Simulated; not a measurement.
The input, for the program:

```yaml
crystal:
  periodic: [false, false, false]
  atoms:
    - {symbol: Si, position_ang: [0.000000, 0.032451, 1.129510]}
    - {symbol: Si, position_ang: [0.000000, -0.081251, -1.258412]}
    - {symbol: H, position_ang: [0.000000, 1.366573, 1.790713]}
    - {symbol: H, position_ang: [1.197704, -0.720972, 1.609075]}
    - {symbol: H, position_ang: [-1.197704, -0.720972, 1.609075]}
    - {symbol: H, position_ang: [0.000000, 1.435141, -1.417119]}
basis:
  gaussian: {orbitals: cc-pVTZ}
magnetization: {spin_polarized: false}
correlation: {method: ccsdt_q, electrons: outside_noble_gas}
```

```sh
$ dft run in.yaml --threads 2 --pin off --events-out ev --progress --plain --max-ram 24576MiB --backend cuda --devices 0, --max-vram 18GiB
```

Question: Roughly how long does this take on 2 threads of AMD EPYC 7R13 with a shared H100 80 GB, shared host, and how much host memory?

Answer: 60 s wall and 0.97 GiB.

```
1581 factors; integrals over basis functions are off by at most 1.9e-7 eV
mean field evaluation 1: about -15785.3774 eV, gradient 1.2e1 eV
mean field evaluation 2: about -15785.3825 eV, gradient 1.2e1 eV
mean field evaluation 4: about -15786.4139 eV, gradient 1.1e0 eV
mean field evaluation 8: about -15786.4237 eV, gradient 8.1e-4 eV
mean field evaluation 16: about -15786.4236 eV, gradient 7.5e-2 eV
mean field -15786.42370503 eV, -580.1403707376 hartree, gradient 2.9e-6 eV, S^2 0.000000; 0 other end points of the search recorded, 0 dependent functions left out; unrestricted orbitals would lower it
10 core orbitals not correlated: weight in the atoms' cores, before any rotation towards them, 1.000 or more for the frozen orbitals, at most 0.000 for the correlated occupied ones
reference -15786.42370503 eV, -580.1403707376 hartree; 6, 6 occupied and 108, 108 virtual orbitals, 1581 factors
second order -6.30482846 eV of doubles, -0.00000000 eV of singles
cycle   1  -7.20162986 eV  change   -9.0e-1 eV  update   9.3e-2
cycle   2  -7.80790727 eV  change   -6.1e-1 eV  update   4.2e-2
cycle   3  -7.90389131 eV  change   -9.6e-2 eV  update   1.9e-2
cycle   4  -7.88691504 eV  change    1.7e-2 eV  update   8.4e-3
cycle   5  -7.89122379 eV  change   -4.3e-3 eV  update   4.3e-3
cycle   6  -7.89371838 eV  change   -2.5e-3 eV  update   2.2e-3
cycle   7  -7.89192739 eV  change    1.8e-3 eV  update   1.2e-3
cycle   8  -7.89219795 eV  change   -2.7e-4 eV  update   6.1e-4
cycle   9  -7.89301528 eV  change   -8.2e-4 eV  update   2.8e-4
cycle  10  -7.89275069 eV  change    2.6e-4 eV  update   1.3e-4
cycle  11  -7.89271370 eV  change    3.7e-5 eV  update   6.4e-5
cycle  12  -7.89270083 eV  change    1.3e-5 eV  update   2.6e-5
cycle  13  -7.89271756 eV  change   -1.7e-5 eV  update   1.3e-5
cycle  14  -7.89273711 eV  change   -2.0e-5 eV  update   6.5e-6
cycle  15  -7.89274482 eV  change   -7.7e-6 eV  update   3.2e-6
cycle  16  -7.89274410 eV  change    7.2e-7 eV  update   1.6e-6
cycle  17  -7.89274242 eV  change    1.7e-6 eV  update   8.6e-7
cycle  18  -7.89274141 eV  change    1.0e-6 eV  update   5.0e-7
perturbative correction -0.01326247 eV, -0.0004873869 hartree
Total energy: -15794.32970891 eV, -580.4309110214 hartree
```
